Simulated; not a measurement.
Reaction: C3H6 (SMILES C1CC1) → C3H5 (SMILES C1[CH]C1, doublet) + H (doublet) (the C-H bond breaks)
Each species at its own B3LYP-D3(BJ)/def2-TZVP minimum.

Quantity: bond dissociation energy (enthalpy at 298 K, B3LYP-D3(BJ) rigid-rotor harmonic-oscillator terms), in kcal/mol. UHF or UKS for unpaired electrons; spin-orbit terms are left out. CBS(X,Y): correlation extrapolated as X^-3, Hartree-Fock from the larger set. A bracket is a step between two methods taken in the basis named. The functionals are non-relativistic, so their misses hold any scalar relativity. Double hybrids freeze cores in their MP2 part. '+ core + X2C': CCSD(T) terms for core correlation (cc-pwCVTZ) and scalar relativity (cc-pVTZ-DK). Where a partner has so few electrons that a lower coupled-cluster level is exact, that level stands in.

CCSD(T)/CBS(cc-pVTZ,cc-pVQZ) + [CCSDT(Q) - CCSD(T)]/cc-pVDZ + core + X2C gives 108.8 kcal/mol.

### Question
How far off this value is PBE/def2-TZVPD, in which direction, and which of these levels come nearer: r2SCAN/def2-TZVPD, PBE0/def2-TZVPD, B2PLYP/def2-TZVPD, CCSD(T)/CBS(cc-pVTZ,cc-pVQZ) + core + X2C?

### Answer
PBE gives 103.2 kcal/mol, 5.6 kcal/mol below it. Differences of the others: r2SCAN/def2-TZVPD -6.6; PBE0/def2-TZVPD -5.0; B2PLYP/def2-TZVPD -3.0; CCSD(T)/CBS(cc-pVTZ,cc-pVQZ) + core + X2C 0.1 kcal/mol. Nearer than PBE: PBE0/def2-TZVPD, B2PLYP/def2-TZVPD, CCSD(T)/CBS(cc-pVTZ,cc-pVQZ) + core + X2C.
